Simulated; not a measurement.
Input:

Input:
```yaml
crystal:
  periodic: [false, false, false]
  atoms:
    - {symbol: P, position_ang: [0.00000000, 0.00000000, 0.00000000]}
basis:
  gaussian:
    orbitals: def2-TZVPD
hamiltonian:
  xc: {name: BHLYP}
total_charge: 1
magnetization: {spin_polarized: true, initial_magnetization: 2}
scf: {lower_state_search: full}
```

### Question
Predict the final energy.

### Answer
-340.89159 Eh (BHLYP/def2-TZVPD). The basis has 43 functions.
